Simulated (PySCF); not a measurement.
Gas-phase reaction: C₂HF₃ + 6 C₂H₃ (vinyl) = 3 C₂HF + 2 C₄H₈ (trans-2-butene)

Computed with PySCF and rigid-rotor harmonic-oscillator thermochemistry at 1 bar. † marks an energy on the PBE0/def2-TZVP geometry and frequencies; other levels use their own. 6-31G* has spherical d functions here. Open shells (unrestricted): C₂H₃ (vinyl) (multiplicity 2); the rest are closed-shell singlets. B3LYP is the form with VWN-RPA correlation.

B3LYP/6-31G* gives ΔH°(298 K) = -944 kJ.

Problem. What do PBE0/def2-QZVP†, BLYP/def2-TZVP†, PBE0/def2-TZVP give?

Solution. PBE0/def2-QZVP†: -934 kJ; BLYP/def2-TZVP†: -881 kJ; PBE0/def2-TZVP: -936 kJ. For scale, ΔH°(298 K) is -944 kJ at this level, -993 kJ at ωB97M-V/def2-TZVP†, and runs from -1472 to -860 kJ over the 14 levels computed († marks an energy on the PBE0/def2-TZVP geometry).
